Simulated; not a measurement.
The input, for the program:

```yaml
crystal:
  periodic: [false, false, false]
  atoms:
    - {symbol: B, position_ang: [0.000000, 0.000000, 0.000000]}
    - {symbol: F, position_ang: [0.000000, 0.000000, 4.284000]}
basis:
  gaussian: {orbitals: cc-pVTZ-DK}
magnetization: {spin_polarized: false}
correlation: {method: fic_mrcisd_q, electrons: all}
output: {forces: true}
```

```sh
$ dft run in.yaml --threads 1 --pin off --events-out ev --progress --plain --max-ram 2393MiB
```

Question: One thing in this input was set wrong on purpose, beside settings that are merely unusual. What is the gravest fault, and what does the program do?

Answer: Method needs an active space. How the run ends: refused.
```
Error: this correlation method needs an active space: name one as the reference
```

Cost: the CCSD(T)/cc-pVTZ-DK run behind this (2 atoms in its input) lasted 0.03 s of wall time on one thread of Intel Xeon Platinum 8488C. The host was shared, and the program was a development build.
